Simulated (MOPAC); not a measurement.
# SiO2 (SMILES O=[Si]=O) at 3 levels

Wanted: a comparison of 3 runs (PM6, PM6-D3H4, PM7) of SiO2. 

The results are computed with MOPAC 23.2.5.

5 further runs of the same task are left out: 3 that didn't finish, 2 set aside as unsound or not needed.

### 1 The molecule

The species is SiO2 (3 atoms), meant as a singlet with charge 0. As SMILES, `O=[Si]=O`. The coordinates come from a GFN2-xTB relaxation.

Bond lengths: O1–Si2 1.491 Å, Si2–O3 1.491 Å. Angles: O1–Si2–O3 179.9°.

### 2 Energy and forces at PM6 (run 1)

The input, calc.mop:

```
PM6 1SCF BONDS GRADIENTS DISP AUX(PRECISION=6) THREADS=1
O2Si, PM6

O      0.691230 1     1.217290 1     0.513740 1
Si    -0.000730 1     0.000440 1    -0.000160 1
O     -0.690510 1    -1.217740 1    -0.513580 1
```

Run with:

```console
$ mopac calc.mop
```

calc.out:

```text
MOPAC v23.2.5
PM6 CALCULATION RESULTS
[...]
           Empirical Formula: O2 Si  =     3 atoms
      MOLECULAR POINT GROUP   :   D*h
[...]
     SCF FIELD WAS ACHIEVED
[...]
                              SUM =        -53.69411 KCAL/MOL = FINAL HEAT OF FORMATION
          TOTAL ENERGY            =       -654.87678 EV
          ELECTRONIC ENERGY       =      -1116.57088 EV
          CORE-CORE REPULSION     =        461.69410 EV
          COSMO AREA              =         84.62 SQUARE ANGSTROMS
          COSMO VOLUME            =         70.91 CUBIC ANGSTROMS
          GRADIENT NORM           =         79.16181          =       45.70409 PER ATOM
          IONIZATION POTENTIAL    =         11.712849 EV
          HOMO LUMO ENERGIES (EV) =        -11.713 -3.085
          NO. OF FILLED LEVELS    =          8
          MOLECULAR WEIGHT        =         60.0843         POINT GROUP:  D*h
[...]
                             CARTESIAN COORDINATES
   1    O        0.691230000     1.217290000     0.513740000
   2   Si       -0.000730000     0.000440000    -0.000160000
   3    O       -0.690510000    -1.217740000    -0.513580000
           Empirical Formula: O2 Si  =     3 atoms
      MOLECULAR POINT GROUP   :   D*h
[...]
              NET ATOMIC CHARGES AND DIPOLE CONTRIBUTIONS
  ATOM NO.   TYPE          CHARGE      No. of ELECS.   s-Pop       p-Pop       d-Pop
    1          O          -0.478111        6.4781     1.75943     4.71868
    2         Si           0.956147        3.0439     0.75173     1.20059     1.09154
    3          O          -0.478036        6.4780     1.75939     4.71865
 DIPOLE           X         Y         Z       TOTAL
 POINT-CHG.    -0.005     0.003    -0.001     0.006
 HYBRID        -0.005     0.004    -0.001     0.006
 SUM           -0.011     0.006    -0.002     0.012
[...]
 * JOB ENDED NORMALLY *
[...]
```

Wall time 0.02 s (1 thread of Arm Neoverse V2, shared host).

### 3 Energy and forces at PM6-D3H4 (run 2)

The input, input.mop:

```
PM6-D3H4 1SCF BONDS GRADIENTS DISP THREADS=1 AUX(PRECISION=6)
O2Si charge 0

O      0.691230 1     1.217290 1     0.513740 1
Si    -0.000730 1     0.000440 1    -0.000160 1
O     -0.690510 1    -1.217740 1    -0.513580 1
```

Run with:

```console
$ mopac input.mop
```

input.out:

```text
MOPAC v23.2.5
PM6-D3H4 CALCULATION RESULTS
[...]
           Empirical Formula: O2 Si  =     3 atoms
      MOLECULAR POINT GROUP   :   D*h
[...]
     SCF FIELD WAS ACHIEVED
[...]
                              SUM =        -53.73811 KCAL/MOL = FINAL HEAT OF FORMATION
          TOTAL ENERGY            =       -654.87678 EV
          ELECTRONIC ENERGY       =      -1116.57088 EV
          CORE-CORE REPULSION     =        461.69410 EV
          COSMO AREA              =         84.62 SQUARE ANGSTROMS
          COSMO VOLUME            =         70.91 CUBIC ANGSTROMS
          GRADIENT NORM           =         78.90529          =       45.55599 PER ATOM
          IONIZATION POTENTIAL    =         11.712849 EV
          HOMO LUMO ENERGIES (EV) =        -11.713 -3.085
          NO. OF FILLED LEVELS    =          8
          MOLECULAR WEIGHT        =         60.0843         POINT GROUP:  D*h
[...]
                             CARTESIAN COORDINATES
   1    O        0.691230000     1.217290000     0.513740000
   2   Si       -0.000730000     0.000440000    -0.000160000
   3    O       -0.690510000    -1.217740000    -0.513580000
           Empirical Formula: O2 Si  =     3 atoms
      MOLECULAR POINT GROUP   :   D*h
[...]
              NET ATOMIC CHARGES AND DIPOLE CONTRIBUTIONS
  ATOM NO.   TYPE          CHARGE      No. of ELECS.   s-Pop       p-Pop       d-Pop
    1          O          -0.478111        6.4781     1.75943     4.71868
    2         Si           0.956147        3.0439     0.75173     1.20059     1.09154
    3          O          -0.478036        6.4780     1.75939     4.71865
 DIPOLE           X         Y         Z       TOTAL
 POINT-CHG.    -0.005     0.003    -0.001     0.006
 HYBRID        -0.005     0.004    -0.001     0.006
 SUM           -0.011     0.006    -0.002     0.012
[...]
 * JOB ENDED NORMALLY *
[...]
```

Run time: 0.04 s. Hardware: 1 thread of Arm Neoverse V2, shared host.

### 4 Energy and forces at PM7 (run 3)

The input, job.mop:

```
PM7 1SCF DISP GRADIENTS BONDS AUX(PRECISION=9) THREADS=1
O2Si, PM7

O 0.691230 1 1.217290 1 0.513740 1
Si -0.000730 1 0.000440 1 -0.000160 1
O -0.690510 1 -1.217740 1 -0.513580 1
```

Run with:

```console
$ mopac job.mop
```

job.out:

```text
MOPAC v23.2.5
PM7 CALCULATION RESULTS
[...]
           Empirical Formula: O2 Si  =     3 atoms
      MOLECULAR POINT GROUP   :   D*h
[...]
     SCF FIELD WAS ACHIEVED
[...]
                              SUM =        -98.84498 KCAL/MOL = FINAL HEAT OF FORMATION
          TOTAL ENERGY            =       -693.00156 EV
          ELECTRONIC ENERGY       =      -1222.93020 EV
          CORE-CORE REPULSION     =        529.92863 EV
          COSMO AREA              =         84.62 SQUARE ANGSTROMS
          COSMO VOLUME            =         70.91 CUBIC ANGSTROMS
          GRADIENT NORM           =        168.85839          =       97.49044 PER ATOM
          IONIZATION POTENTIAL    =         12.593246 EV
          HOMO LUMO ENERGIES (EV) =        -12.593 -1.598
          NO. OF FILLED LEVELS    =          8
          MOLECULAR WEIGHT        =         60.0843         POINT GROUP:  D*h
[...]
                             CARTESIAN COORDINATES
   1    O        0.691230000     1.217290000     0.513740000
   2   Si       -0.000730000     0.000440000    -0.000160000
   3    O       -0.690510000    -1.217740000    -0.513580000
           Empirical Formula: O2 Si  =     3 atoms
      MOLECULAR POINT GROUP   :   D*h
[...]
              NET ATOMIC CHARGES AND DIPOLE CONTRIBUTIONS
  ATOM NO.   TYPE          CHARGE      No. of ELECS.   s-Pop       p-Pop       d-Pop
    1          O          -0.238418        6.2384     1.82229     4.41613
    2         Si           0.476814        3.5232     0.61120     2.54305     0.36894
    3          O          -0.238396        6.2384     1.82225     4.41614
 DIPOLE           X         Y         Z       TOTAL
 POINT-CHG.    -0.003     0.001    -0.001     0.003
 HYBRID        -0.003     0.002    -0.001     0.004
 SUM           -0.006     0.004    -0.001     0.007
[...]
 * JOB ENDED NORMALLY *
[...]
```

It took 0.02 s on 1 thread of Arm Neoverse V2, shared host.

### 5 All runs side by side

| run | level | heat of formation (kcal/mol) | dipole moment (D) | HOMO energy (eV) | LUMO energy (eV) | wall time |
| --- | --- | --- | --- | --- | --- | --- |
| 1 | PM6 | -53.69 | 0.01 | -11.71 | -3.08 | 0.02 s |
| 2 | PM6-D3H4 | -53.74 | 0.01 | -11.71 | -3.08 | 0.04 s |
| 3 | PM7 | -98.84 | 0.01 | -12.59 | -1.60 | 0.02 s |

### 6 Results

| quantity | value |
| --- | --- |
| run 3: total energy | -25.46734 Eh |
| run 3: dipole moment | 0.01 D |
| run 3: HOMO energy | -12.59 eV |
| run 3: LUMO energy | -1.60 eV |
| run 3: HOMO–LUMO gap | 10.99 eV |
| run 3: dispersion energy | -0.10 kJ/mol |
| run 3: heat of formation at this unrelaxed shape | -98.8 kcal/mol |
| run 3: largest force on an atom | 5.179 eV/Å |

The HOMO–LUMO gap runs from 8.63 eV (PM6) to 10.99 eV (PM7). Force-field and semi-empirical energies have zeros of their own, so their totals don't compare. All runs together took 0.08 s, the longest 0.04 s.
